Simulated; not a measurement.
# doublet [BNH4]+ at 6 levels

Wanted: a comparison of 6 runs (U-wB97M-V/STO-3G, U-wB97X/STO-3G, UB3LYP/STO-3G, RPA@PBE/STO-3G, UMP2/STO-3G, UCCSD/STO-3G) of doublet [BNH4]+. 

The results are computed with an electronic-structure code.

47 further runs of the same task are left out: 47 set aside as unsound or not needed.

### Step 1. The system as given

[BNH4]+: 6 atoms, total charge +1, spin state doublet. SMILES of the parent species: `BN`. Geometry: relaxed at PBE0-D4/def2-TZVP. That shape belongs to the parent species and isn't relaxed for this state.

Bond lengths: B1–N2 1.385 Å, B1–H3 1.197 Å, B1–H4 1.197 Å, N2–H5 1.006 Å, N2–H6 1.006 Å. Angles: B1–N2–H5 123.2°, B1–N2–H6 123.2°, N2–B1–H3 119.0°, N2–B1–H4 119.0°, H5–N2–H6 113.5°, H3–B1–H4 122.0°.

### Step 2. The energy at U-wB97M-V/STO-3G (run 1)

Input file molecule.yaml:

```yaml
crystal:
  periodic: [false, false, false]
  atoms:
    - symbol: B
      position_ang: [-0.128200, -0.679600, -0.025600]
    - symbol: "N"
      position_ang: [0.146100, 0.677400, 0.010800]
    - symbol: H
      position_ang: [0.225800, -1.368000, 0.887500]
    - symbol: H
      position_ang: [-0.712000, -1.128700, -0.969200]
    - symbol: H
      position_ang: [-0.121600, 1.313700, -0.720800]
    - symbol: H
      position_ang: [0.632000, 1.121400, 0.771300]
basis:
  gaussian: {orbitals: STO-3G}
total_charge: 1
accuracy: high
hamiltonian: {xc: {name: wB97M-V}}
magnetization: {spin_polarized: true, initial_magnetization: 1}
```

The run is started by

```bash
$ dft run molecule.yaml --threads 1 --pin off --max-ram 2610MiB --events-out events.jsonl --progress --plain --runs-dir runs
```

Output:

```text
Warning: RAYON_NUM_THREADS=1 ignored (pool sized by the plan → 1); use --threads N
Functional definition: wB97M-V
  name "wB97M-V"
  parameter omega = 0.3/bohr
  parameter cx = 0.15
  parameter cx01 = 1.007
  parameter cx10 = 0.259
  parameter css00 = 0.443
  parameter css04 = -1.437
  parameter css10 = -4.535
  parameter css20 = -3.390
  parameter css43 = 4.278
  parameter cos00 = 1.000
  parameter cos10 = 1.358
  parameter cos20 = 2.924
  parameter cos21 = -8.812
  parameter cos60 = -1.390
  parameter cos61 = 9.142
  parameter b = 6.0
  parameter c = 0.01
  gx(w, u) = 1 - cx + cx01*u + cx10*w
  gss(w, u) = css00 + css04*u^4 + css10*w + css20*w^2 + css43*w^4*u^3
  gos(w, u) = cos00 + cos10*w + (cos20 + cos21*u)*w^2 + (cos60 + cos61*u)*w^6
  exchange = spin_sum(e_x_unif_sr(omega)*gx(b97_w, b97_u_x)) + cx*exact_x_sr(omega) + exact_x_lr(omega)
  correlation = spin_sum(e_c_pw_mod_same_spin*gss(b97_w, b97_u_same))
      + integral(e_c_pw_mod_opposite_spin*gos(b97_w_opposite, b97_u_opposite)) + vv10(b, c)
229 factors; integrals over basis functions are off by at most 7.8e-9 eV
133 factors; integrals over basis functions are off by at most 1.2e-9 eV
mean field evaluation 1: about -2188.6365 eV, gradient 2.3e1 eV
mean field evaluation 2: about -2188.1911 eV, gradient 2.8e1 eV
mean field evaluation 4: about -2192.2357 eV, gradient 4.3e-1 eV
mean field evaluation 8: about -2192.1896 eV, gradient 2.4e-2 eV
mean field evaluation 16: about -2193.0132 eV, gradient 1.6e0 eV
mean field evaluation 32: about -2192.4014 eV, gradient 8.8e0 eV
mean field -2193.21771873 eV, -80.5992645470 hartree, gradient 1.7e-8 eV, S^2 0.752390; 2 other end points of the search recorded, 0 dependent functions left out
reference -2193.21772107 eV, -80.5992646329 hartree; 8, 7 occupied and 6, 7 virtual orbitals, 229 factors
Total energy: -2193.21772107 eV, -80.5992646329 hartree
```

Wall time 21 s (1 thread of Arm Neoverse V1, shared host); peak memory 0.43 GiB.

### Step 3. The energy at U-wB97X/STO-3G (run 2)

Input file input.yaml:

```yaml
basis:
  gaussian: {orbitals: STO-3G}
crystal:
  periodic: [false, false, false]
  atoms:
    - {symbol: B, position_ang: [-0.128200, -0.679600, -0.025600]}
    - {symbol: "N", position_ang: [0.146100, 0.677400, 0.010800]}
    - {symbol: H, position_ang: [0.225800, -1.368000, 0.887500]}
    - {symbol: H, position_ang: [-0.712000, -1.128700, -0.969200]}
    - {symbol: H, position_ang: [-0.121600, 1.313700, -0.720800]}
    - {symbol: H, position_ang: [0.632000, 1.121400, 0.771300]}
magnetization: {spin_polarized: true, initial_magnetization: 1}
accuracy: high
hamiltonian: {xc: {name: wB97X}}
total_charge: 1
```

The run is started by

```bash
$ dft run input.yaml --threads 1 --pin off --max-ram 2610MiB --events-out events.jsonl --progress --plain --runs-dir runs
```

Output, shortened:

```text
Warning: RAYON_NUM_THREADS=1 ignored (pool sized by the plan → 1); use --threads N
Functional definition: wB97X
  name "wB97X"
[...]
      + exact_x_lr(omega)
[...]
      + integral(e_c_pw_opposite_spin*poly(b97_u_opposite, 1, cos1, cos2, cos3, cos4))
229 factors; integrals over basis functions are off by at most 7.8e-9 eV
133 factors; integrals over basis functions are off by at most 1.2e-9 eV
[...]
mean field -2193.52120959 eV, -80.6104176305 hartree, gradient 2.2e-8 eV, S^2 0.752783; 2 other end points of the search recorded, 0 dependent functions left out
reference -2193.52120801 eV, -80.6104175724 hartree; 8, 7 occupied and 6, 7 virtual orbitals, 229 factors
Total energy: -2193.52120801 eV, -80.6104175724 hartree
```

It took 9.6 s on 1 thread of Arm Neoverse V1, shared host; peak memory 0.35 GiB.

Runs 3 to 5 aren't shown in full; the table further down has their settings and results.

### Step 4. A single-point energy at UCCSD/STO-3G (run 6)

Input file input.yaml:

```yaml
crystal:
  periodic: [false, false, false]
  atoms:
    - {symbol: B, position_ang: [-0.128200, -0.679600, -0.025600]}
    - {symbol: N, position_ang: [0.146100, 0.677400, 0.010800]}
    - {symbol: H, position_ang: [0.225800, -1.368000, 0.887500]}
    - {symbol: H, position_ang: [-0.712000, -1.128700, -0.969200]}
    - {symbol: H, position_ang: [-0.121600, 1.313700, -0.720800]}
    - {symbol: H, position_ang: [0.632000, 1.121400, 0.771300]}
basis:
  gaussian:
    orbitals: STO-3G
total_charge: 1
magnetization:
  spin_polarized: true
  initial_magnetization: 1
correlation:
  method: ccsd
  frozen_orbitals: {B: 1, H: 0, "N": 1}
accuracy: high
scf:
  omitted_lower_state_checks: [cluster_reference, increment]
```

The run is started by

```bash
$ dft run input.yaml --threads 1 --pin off --max-ram 2610MiB --events-out events.jsonl --progress --plain --runs-dir runs
```

Output:

```text
Warning: RAYON_NUM_THREADS=1 ignored (pool sized by the plan → 1); use --threads N
[... 13 lines left out ...]
2 core orbitals not correlated: weight in the atoms' cores, before any rotation towards them, 1.000 or more for the frozen orbitals, at most 0.000 for the correlated occupied ones
[... 24 lines left out ...]
Total energy: -2183.90471617 eV, -80.2570180156 hartree
Checks for a lower state left out: cluster_reference, increment
```

Wall time 0.2 s (1 thread of Arm Neoverse V1, shared host).

### Step 5. All runs side by side

| run | level | frozen core orbitals | energy (Eh) | ⟨S²⟩ | wall time |
| --- | --- | --- | --- | --- | --- |
| 1 | U-wB97M-V/STO-3G | – | -80.599265 | 0.752 | 21 s |
| 2 | U-wB97X/STO-3G | – | -80.610418 | 0.753 | 9.6 s |
| 3 | UB3LYP/STO-3G | – | -80.623422 | 0.754 | 3.6 s |
| 4 | RPA@PBE/STO-3G | 2 | -80.318655 | 0.757 | 3.9 s |
| 5 | UMP2/STO-3G | 2 | -80.230777 | 0.758 | 0.12 s |
| 6 | UCCSD/STO-3G | 2 | -80.257018 | 0.758 | 0.2 s |

### Step 6. What came out

```
                                          quantity         value
                               run 6: total energy  -80.25702 Eh
run 6: correlation energy (2 core orbitals frozen)     -93.7 mEh
          run 6: ⟨S²⟩ of the reference determinant         0.758
                              run 6: T1 diagnostic         0.007
```

Totals of different functionals can't be ranked against each other. In runs 1, 2, 3, 4, 5, 6 the basis is minimal, so the values are rough. All runs together took 38 s, the longest 21 s.
